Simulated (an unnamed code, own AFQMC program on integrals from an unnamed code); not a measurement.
# Atomization energy of TaCH$_{3}$SF$_{2}$, singlet, worked out

```xyz
8

C    -0.9198   -0.0875    0.5969
Ta    0.8409   -0.0405   -0.5918
F     1.9882   -1.3398    0.1187
F     0.2779   -0.2172   -2.3697
S     1.6239    1.9354   -0.2384
H    -1.3996   -1.0775    0.4830
H    -0.6869    0.0766    1.6621
H    -1.6326    0.6933    0.2835
```

Basis def2-SVP with its core potentials. Only valence electrons are correlated. Integrals, coupled cluster, full CI and functionals: unnamed code; the random walks run on the same integrals in our own AFQMC program. The CISD trial takes its coefficients from CCSD amplitudes. Released means that phaseless walkers are propagated on without the constraint, phases kept. Error bars are statistical, one sigma. No spin–orbit coupling. The metal's outer-core s and p shells are frozen, which shifts wave-function levels against functionals.

Total energies in eV. CBS is CCSD(T) at the limit of def2-TZVPP/QZVPP (extrapolated itself); the highest rung of each member is named.

Cautions: no spin-orbit coupling; outer-core shells of the metal frozen; TaCH₃SF₂ (singlet): the released value is read at 1.20 1/Eh with a noise of 19 meV, more than in the cases checked (meV from the phaseless value at times in 1/Eh: -2 ± 14 at 0.24, 6 ± 14 at 0.48, 10 ± 16 at 0.80, 20 ± 19 at 1.20), released reference can be 30 meV off for metals; Ta (quartet): its ph-AFQMC/CISD value lies 23.6 ± 1.3 meV above full CI.

| member | count | CCSD(T)/def2-SVP | highest rung in def2-SVP | which | CCSD(T)/CBS |
| --- | --- | --- | --- | --- | --- |
| C (triplet) | +1 | -1026.2885 | -1026.2976 | FCI | -1028.3149 |
| Ta (quartet) | +1 | -1533.3516 | -1533.3884 | FCI | -1534.3513 |
| F (doublet) | +2 | -2705.7565 | -2705.7621 | FCI | -2712.1062 |
| S (triplet) | +1 | -10815.6525 | -10815.6618 | FCI | -10821.3785 |
| H (doublet) | +3 | -13.5861 | -13.5861 | FCI | -13.6059 |
| TaCH₃SF₂, singlet | -1 | -18861.0185 | -18861.1017 ± 0.0193 | released AFQMC | -18884.5241 |

**Question.** Work out the best estimate of the atomization energy: the CCSD(T)/CBS difference plus the step from CCSD(T) to the highest rung.

**Answer.** Sums with the counts: CCSD(T)/CBS 35.4493 eV, highest rung 33.4714 eV, CCSD(T)/def2-SVP 33.4546 eV. The step is 33.4714 − 33.4546 = 0.0168 eV, so the best estimate is 35.4493 + (0.0168) = 35.4661 eV, with sampling noise 0.019 eV. The step is under twice that noise, so its sign is open. The basis set is worth 1.995 eV of it. Zero-point, core-correlation and spin–orbit terms aren't in it. Past Ne the Hartree–Fock part of each CBS total tends to overshoot, since the cores don't follow the formula; that largely cancels in the difference.

Best estimates are given only where the step beyond CCSD(T) is under 0.3 eV and no member's determinant is very poor (T1 over 0.05, or 0.07 for open shells, ⟨S²⟩ too high by 0.3, two states mixed), so the hardest cases are missing from such tables.

Each member of a difference takes its own highest rung, so a best estimate needn't equal the limit plus the step of one row. Released energies are given only where the last usable release times agree within the noise; a slower fall can still hide under it. The exponents were fitted on light atoms, and def2 sets of heavy atoms don't grow evenly, so the limit is rough here.

Cost (inputs of 8 atoms), on AMD EPYC 7R13 (Zen 3): PBE/def2-SVP in the unnamed code, 4 s on one thread; CCSD(T)/def2-SVP in the unnamed code, 4.6 s on one NVIDIA H100 GPU, with one thread. The hosts and some GPUs were shared, and the unnamed code was a development build.
